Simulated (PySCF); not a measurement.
**Structure from NMR data**

Molecular formula: C$_{4}$H$_{8}$O$_{2}$. Simulated spectra:

1H NMR (600 MHz, computed): δ 3.59 (s, 3H), 2.34 (q, 2H), 1.05 (t, 3H).

13C{1H} NMR (computed): δ 182.2 (C), 54.5 (CH3), 30.1 (CH2), 10.7 (CH3).

[PySCF 2.14: shieldings: GIAO B97-2/pcSseg-2; coordinates at the PBE0-D3(BJ)/def2-TZVP level; rapidly exchanging positions averaged; relativity neglected; a single conformation; isolated molecule]

Shifts are taken against calculated references (same method and geometry level): TMS for 1H and 13C.

Choose the structure that fits.
A. CCC(=O)OC
B. CCCC(=O)O
C. C1COCCO1
D. CC(C)C(=O)O

Answers

A. 

The formula gives 1 degree of unsaturation (no ring in the answer). 4 carbon signals for 4 carbons: no two carbons are equivalent. Carbon types of the structure: 1 × C, 1 × CH2, 2 × CH3, which accounts for all hydrogens. δC 182.2: ester carbonyl carbon; it is a carbonyl in resonance with an O or N lone pair, the region of acids, esters and amides. δC 54.5: methyl carbon bonded to O; pulled downfield by the heteroatom. δC 10.7: methyl carbon; saturated and bonded to C and H only. δH 3.59: hydrogen on a methyl carbon bonded to O; its carbon carries O, which withdraws density. δH 2.34: hydrogen on an sp3 CH2 α to a carbonyl; α to C=O.

The others: CCCC(=O)O has carbons computed at 180.7, 37.5, 22.0, 16.2, with a different DEPT pattern; CC(C)C(=O)O would give 3 carbon signals, not 4; C1COCCO1 would give 1 carbon signal, not 4.

Shifts are as computed. Against solution values, carbons near 30 ppm lie about +3 ppm off and those near 130 ppm about +7 ppm. Of 1211 compounds with measured shifts, 218 miss one by over three times the rms of a fit or turn the order of signals round; such compounds aren't used in these exercises. Multiplicities follow the n + 1 count of equivalent neighbours, as no J values were calculated; m marks all less simple cases, F and P coupling included.

Cost: 4 timed runs behind this (B97-2/pcSseg-2 NMR shielding; inputs of 14 atoms) took 15 to 47 s of wall time each, on 2 threads of various AMD EPYC and Intel Xeon processors. The hosts were shared, so the times are rough.
